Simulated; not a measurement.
## How far each method lies from RCCSDT(Q) for PS₂⁺, quintet

Geometry: that of the PS2, quartet, kept fixed.

```yaml
atoms:
  - { symbol: S, position_ang: [0.0000, -0.4052, 1.5931] }
  - { symbol: P, position_ang: [0.0000, 0.8389, 0.0000] }
  - { symbol: S, position_ang: [0.0000, -0.4052, -1.5931] }
```

Basis cc-pVDZ. Only valence electrons are correlated (noble-gas cores frozen), which leaves 16 electrons in 39 orbitals. R marks a restricted (for open shells ROHF) determinant, U an unrestricted one. Active spaces: valence = (12e, 10o, short of the full valence) chosen from the atoms' valence shells.

Full CI isn't at hand for all of this; RCCSDT(Q) serves as the reference, and is uncertain by the last step of the cluster series or more. The frozen core follows each run's orbitals, which can shift R against U totals by a few meV.

- UHF ⟨S²⟩: 6.053
- ⟨S²⟩ of the determinant under UCCSD: 6.054
- T1 diagnostic (RCCSD): 0.0495
- largest doubles amplitude (RCCSD): 0.092
- T1 diagnostic (UCCSD): 0.0408

| level | E − E(RCCSDT(Q)) (meV) | share of correlation (%) | wall time |
| --- | --- | --- | --- |
| RHF | 10529 | 0.00 | – |
| RMP2 | 1639 | 84.43 | – |
| UMP2 | 1762 | 83.26 | – |
| RCCSD | 594 | 94.36 | – |
| UCCSD | 574 | 94.55 | – |
| RCCSD(T) | 113 | 98.92 | 26 s |
| UCCSD(T) | 117 | 98.89 | 25 s |
| BCCD(T) | 105 | 99.00 | 27 s |
| RCCSDT | 59 | 99.44 | – |
| UCCSDT | 55 | 99.47 | – |
| UCCSDT(Q) | -4 | 100.04 | 86 s |

The correlation energy at RCCSDT(Q), counted from RHF, is -10.529 eV. That run took 92 s on 1 thread of Arm Neoverse V1, shared host.

Run but not shown, since their state, orbitals or frozen core can't be matched to the reference's or they repeat it: UHF, CISD, CASSCF (valence space), NEVPT2 (valence space), MRCISD (valence space), MRCISD+Q (valence space).

Times hold each run's SCF and search for its determinant on a shared host, so for small cases they say little of a method's own cost; they ran on 1 thread of Arm Neoverse V1.

Natural occupations of CASSCF (valence space) about the gap: 1.930 1.050 1.037 1.015 1.011 0.043 0.041; effectively unpaired electrons, Σ n²(2−n)², 4.05.
